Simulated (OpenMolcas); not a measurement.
# A workflow on doublet CH2O+

Aim: the energy (UHF/STO-3G), then a single-point energy (CASSCF(3,3)/STO-3G), then a single-point energy (CASPT2(3,3)/STO-3G), then a single-point energy (SC-NEVPT2(3,3)/STO-3G), then the energy (MRCI(3,3)/STO-3G) of doublet CH2O+. 

The results are computed with OpenMolcas 26.06.

### 1 The molecule

CH2O+ has 4 atoms, charge +1, and is taken as a doublet. As SMILES of the parent species, `C=O`. The coordinates come from a PBE0-D4/def2-TZVP relaxation. That shape belongs to the parent species and isn't relaxed for this state.

Bond lengths: C1–O2 1.195 Å, C1–H3 1.109 Å, C1–H4 1.109 Å. Angles: O2–C1–H3 122.0°, O2–C1–H4 122.0°, H3–C1–H4 116.0°.

### 2 The energy at UHF/STO-3G (run 1)

Contents of step1.input:

```
&GATEWAY
 BasLib=$CurrDir
 Coord
 4
 angstrom
 C       -0.002800      -0.002200      -0.003300
 O        0.692000       0.544400       0.801300
 H       -0.544800       0.559700      -0.790500
 H       -0.144300      -1.101900      -0.007500
 Basis=STO-3G
 Group=NoSym

&SEWARD

&SCF
 UHF
 Charge=1
 Spin=2
 Scramble=0.25
 PrOrbitals=1 1
```

The basis set STO-3G is read from a file made from the Basis Set Exchange's data (not shown).

Command:

```sh
$ export MOLCAS_MEM=1860
$ pymolcas step1.input > step1.log
```

The log of the run:

```text
--- Start Module: gateway ---
[...]
--- Stop Module: gateway /rc=_RC_ALL_IS_WELL_ ---
--- Start Module: seward ---
[...]
      Basis functions           12
--- Stop Module: seward /rc=_RC_ALL_IS_WELL_ ---
--- Start Module: scf ---
[...]
       Convergence after  22 Iterations
[...]
::    Total SCF energy                               -112.0811090608
[...]
      Total spin, S                                     0.5454364430
[...]
      Total electronic charge=   15.000000
      Total            charge=    1.000000
[...]
      Dipole Moment (debye):
      Origin of the operator (angstrom)=    0.3446    0.2711    0.3990
                   X= -1.6596E+00               Y= -1.3057E+00               Z= -1.9218E+00           Total=  2.8552E+00
      Center of Charge (angstrom)
[...]
--- Stop Module: scf /rc=_RC_ALL_IS_WELL_ ---
[...]
```

Run time: 1.6 s. Hardware: 1 thread of Arm Neoverse V2, shared host; peak memory 0.37 GiB.

### 3 The energy at CASSCF(3,3)/STO-3G (run 2)

Contents of step2.inp:

```
* CH2O CASSCF
>>> EXPORT MOLCAS_PRINT=2
&GATEWAY
BasLib=$CurrDir
Coord
4
angstrom
C       -0.002800      -0.002200      -0.003300
O        0.692000       0.544400       0.801300
H       -0.544800       0.559700      -0.790500
H       -0.144300      -1.101900      -0.007500
Basis=STO-3G
Group=NoSym
&SEWARD
&RASSCF
FileOrb=$CurrDir/step1.UnaOrb
Spin=2
Nactel=3 0 0
Inactive=6
Ras2=3
OrbListing=Nothing
```

The basis set STO-3G is read from a file made from the Basis Set Exchange's data (not shown).

Command:

```sh
$ export MOLCAS_MEM=1860
$ pymolcas step2.inp > step2.log
```

The log of the run:

```text
--- Start Module: gateway ---
[...]
--- Stop Module: gateway /rc=_RC_ALL_IS_WELL_ ---
--- Start Module: seward ---
[...]
      Basis functions           12
--- Stop Module: seward /rc=_RC_ALL_IS_WELL_ ---
--- Start Module: rasscf ---
[...]
      Number of active orbitals                  3
[...]
      Spin quantum number                      0.5
[...]
      Active orbitals                            3
[...]
      Number of CSFs                             8
[...]
      Number of root(s) required                 1
[...]
      Convergence after 23 iterations
[...]
      printout of CI-coefficients larger than  0.05 for root  1
      energy=    -112.106765
      conf/sym  111     Coeff  Weight
             1  2u0  -0.97858 0.95762
             4  udu  -0.07874 0.00620
             8  0u2  -0.18469 0.03411
      Natural orbitals and occupation numbers for root  1
      sym 1:   1.923516   1.000000   0.076484
      ************************************************************************************************************************
      *                                                    Final results                                                     *
[...]
::    RASSCF root number  1 Total energy:   -112.10676481
[...]
      Total electronic charge=   15.000000
      Total            charge=    1.000000
[...]
      Dipole Moment (debye):
      Origin of the operator (angstrom)=    0.3446    0.2711    0.3990
                   X= -1.4458E+00               Y= -1.1375E+00               Z= -1.6741E+00           Total=  2.4873E+00
      Center of Charge (angstrom)
[...]
--- Stop Module: rasscf /rc=_RC_ALL_IS_WELL_ ---
[...]
```

Wall time 1.7 s (1 thread of Arm Neoverse V2, shared host); peak memory 0.37 GiB.

### 4 A single-point energy at CASPT2(3,3)/STO-3G (run 3)

Contents of step3.input:

```
* CH2O CASPT2

&GATEWAY
 BASLIB=$CurrDir
 COORD
 4
 angstrom
 C       -0.002800      -0.002200      -0.003300
 O        0.692000       0.544400       0.801300
 H       -0.544800       0.559700      -0.790500
 H       -0.144300      -1.101900      -0.007500
 BASIS=STO-3G
 GROUP=NoSym

&SEWARD

&RASSCF
 FILEORB=$CurrDir/step2.RasOrb
 SPIN=2
 NACTEL=3 0 0
 INACTIVE=6
 RAS2=3
 ORBLISTING=Nothing

&CASPT2
 IMAGINARY=0.1
 FROZEN=2
```

The basis set STO-3G is read from a file made from the Basis Set Exchange's data (not shown).

Command:

```sh
$ export MOLCAS_MEM=1860
$ pymolcas step3.input > step3.log
```

The log of the run:

```text
--- Start Module: gateway ---
[...]
--- Stop Module: gateway /rc=_RC_ALL_IS_WELL_ ---
[...]
      Basis functions           12
[...]
--- Start Module: rasscf ---
[...]
      Number of active orbitals                  3
[...]
      Spin quantum number                      0.5
[...]
      Active orbitals                            3
[...]
      Number of CSFs                             8
[...]
      Number of root(s) required                 1
[...]
      Convergence after  4 iterations
[...]
      printout of CI-coefficients larger than  0.05 for root  1
      energy=    -112.106765
      conf/sym  111     Coeff  Weight
             1  2u0  -0.97858 0.95762
             4  udu  -0.07874 0.00620
             8  0u2  -0.18469 0.03411
      Natural orbitals and occupation numbers for root  1
      sym 1:   1.923515   1.000000   0.076485
      ************************************************************************************************************************
      *                                                    Final results                                                     *
[...]
::    RASSCF root number  1 Total energy:   -112.10676481
[...]
      Total electronic charge=   15.000000
      Total            charge=    1.000000
[...]
      Dipole Moment (debye):
      Origin of the operator (angstrom)=    0.3446    0.2711    0.3990
                   X= -1.4458E+00               Y= -1.1375E+00               Z= -1.6741E+00           Total=  2.4873E+00
      Center of Charge (angstrom)
[...]
--- Stop Module: rasscf /rc=_RC_ALL_IS_WELL_ ---
--- Start Module: caspt2 ---
[...]
 ###    WARNING: User changed nr of frozen orbitals.                         ###
 ###############################################################################
[...]
      E2 (Variational):          -0.0726902285
      Total energy:            -112.1794550396
[...]
      Reference weight:           0.97015
[...]
::    CASPT2 Root  1     Total energy:   -112.17945504
[...]
--- Stop Module: caspt2 /rc=_RC_ALL_IS_WELL_ ---
[...]
```

Wall time 1.4 s (1 thread of Arm Neoverse V2, shared host); peak memory 0.37 GiB.

### 5 A single-point energy at SC-NEVPT2(3,3)/STO-3G (run 4)

Contents of step4.inp:

```
* CH2O NEVPT2

&GATEWAY
  BasLib
  $CurrDir
  Coord
  4
  angstrom
  C       -0.002800      -0.002200      -0.003300
  O        0.692000       0.544400       0.801300
  H       -0.544800       0.559700      -0.790500
  H       -0.144300      -1.101900      -0.007500
  Basis
  STO-3G
  Group
  NoSym

&SEWARD

&RASSCF
  FileOrb
  $CurrDir/step2.RasOrb
  Spin
  2
  Nactel
  3 0 0
  Inactive
  6
  Ras2
  3
  OrbListing
  Nothing

&CASPT2
  SC-NEVPT2
  Frozen
  2
```

The basis set STO-3G is read from a file made from the Basis Set Exchange's data (not shown).

Command:

```sh
$ export MOLCAS_MEM=1860
$ pymolcas step4.inp > step4.log
```

The log of the run:

```text
--- Start Module: gateway ---
[...]
--- Stop Module: gateway /rc=_RC_ALL_IS_WELL_ ---
[...]
      Basis functions           12
[...]
--- Start Module: rasscf ---
[...]
      Number of active orbitals                  3
[...]
      Spin quantum number                      0.5
[...]
      Active orbitals                            3
[...]
      Number of CSFs                             8
[...]
      Number of root(s) required                 1
[...]
      Convergence after  4 iterations
[...]
      printout of CI-coefficients larger than  0.05 for root  1
      energy=    -112.106765
      conf/sym  111     Coeff  Weight
             1  2u0  -0.97858 0.95762
             4  udu  -0.07874 0.00620
             8  0u2  -0.18469 0.03411
      Natural orbitals and occupation numbers for root  1
      sym 1:   1.923515   1.000000   0.076485
      ************************************************************************************************************************
      *                                                    Final results                                                     *
[...]
::    RASSCF root number  1 Total energy:   -112.10676481
[...]
      Total electronic charge=   15.000000
      Total            charge=    1.000000
[...]
      Dipole Moment (debye):
      Origin of the operator (angstrom)=    0.3446    0.2711    0.3990
                   X= -1.4458E+00               Y= -1.1375E+00               Z= -1.6741E+00           Total=  2.4873E+00
      Center of Charge (angstrom)
[...]
--- Stop Module: rasscf /rc=_RC_ALL_IS_WELL_ ---
--- Start Module: caspt2 ---
[...]
 ###    WARNING: User changed nr of frozen orbitals.                         ###
 ###############################################################################
[...]
      E2 (Variational):          -0.0750312068
[...]
      E2 (Variational):          -0.0745132631
      Total energy:            -112.1812780742
[...]
      Reference weight:           0.96881
[...]
::    SC-NEVPT2 Root  1     Total energy:   -112.18127807
[...]
--- Stop Module: caspt2 /rc=_RC_ALL_IS_WELL_ ---
[...]
```

Wall time 1.4 s (1 thread of Arm Neoverse V2, shared host); peak memory 0.37 GiB.

### 6 A single-point energy at MRCI(3,3)/STO-3G (run 5)

Contents of step5.input:

```
* CH2O MRCI
&GATEWAY
BasLib=$CurrDir
Coord
4
angstrom
C       -0.002800      -0.002200      -0.003300
O        0.692000       0.544400       0.801300
H       -0.544800       0.559700      -0.790500
H       -0.144300      -1.101900      -0.007500
Basis=STO-3G
Group=NoSym
&SEWARD
&RASSCF
FileOrb=$CurrDir/step2.RasOrb
Spin=2
Nactel=3 0 0
Inactive=6
Ras2=3
OrbListing=Nothing
&MOTRA
LumOrb
Frozen=2
&GUGA
Electrons=11
Spin=2
Inactive=4
Active=3
CIAll=1
&MRCI
SDCI
```

The basis set STO-3G is read from a file made from the Basis Set Exchange's data (not shown).

Command:

```sh
$ export MOLCAS_MEM=1860
$ pymolcas step5.input > step5.log
```

The log of the run:

```text
--- Start Module: gateway ---
[...]
--- Stop Module: gateway /rc=_RC_ALL_IS_WELL_ ---
[...]
      Basis functions           12
[...]
      Number of active orbitals                  3
[...]
      Spin quantum number                      0.5
[...]
      Active orbitals                            3
[...]
      Number of CSFs                             8
[...]
      Number of root(s) required                 1
[...]
      Convergence after  4 iterations
[...]
      printout of CI-coefficients larger than  0.05 for root  1
      energy=    -112.106765
      conf/sym  111     Coeff  Weight
             1  2u0  -0.97858 0.95762
             4  udu  -0.07874 0.00620
             8  0u2  -0.18469 0.03411
      Natural orbitals and occupation numbers for root  1
      sym 1:   1.923515   1.000000   0.076485
      ************************************************************************************************************************
      *                                                    Final results                                                     *
[...]
::    RASSCF root number  1 Total energy:   -112.10676481
[...]
      Dipole Moment (debye):
      Origin of the operator (angstrom)=    0.3446    0.2711    0.3990
                   X= -1.4458E+00               Y= -1.1375E+00               Z= -1.6741E+00           Total=  2.4873E+00
      Center of Charge (angstrom)
[...]
      *** WARNING: Default frozen orbitals is overwritten by user input.
      *** Default values:   2
[...]
--- Start Module: guga ---
[...]
--- Stop Module: guga /rc=_RC_ALL_IS_WELL_ ---
--- Start Module: mrci ---
[...]
       (But an ACPF correction will be computed)
       USE THE DEFAULT ACPF G-VALUE GFAC=  0.18181818181818182
[...]
                      CI ENERGY:  -112.20082975
[...]
                ACPF CORRECTION:    -0.00495551
[...]
      Total electronic charge=   15.000000
      Total            charge=    1.000000
[...]
     ACPF CORRECTION:     -0.00495551
[...]
  CI State   1     Total energy:   -112.20082975     QDav:     -0.00612848     QACPF:     -0.00495551
[...]
--- Stop Module: mrci /rc=_RC_ALL_IS_WELL_ ---
[...]
```

Run time: 1.6 s. Hardware: 1 thread of Arm Neoverse V2, shared host; peak memory 0.37 GiB.

### 7 Outcome

| quantity | value |
| --- | --- |
| run 1, UHF/STO-3G: total energy | -112.08111 Eh |
| run 1, UHF/STO-3G: HOMO energy (highest over α and β) | -23.51 eV |
| run 1, UHF/STO-3G: LUMO energy (lowest over α and β) | -5.27 eV |
| run 1, UHF/STO-3G: ⟨S²⟩ | 0.843 |
| run 2, CASSCF(3,3)/STO-3G: total energy | -112.10676 Eh |
| run 3, CASPT2(3,3)/STO-3G: total energy | -112.17946 Eh |
| run 4, SC-NEVPT2(3,3)/STO-3G: total energy | -112.18128 Eh |
| run 5, MRCI(3,3)/STO-3G: total energy | -112.20083 Eh |
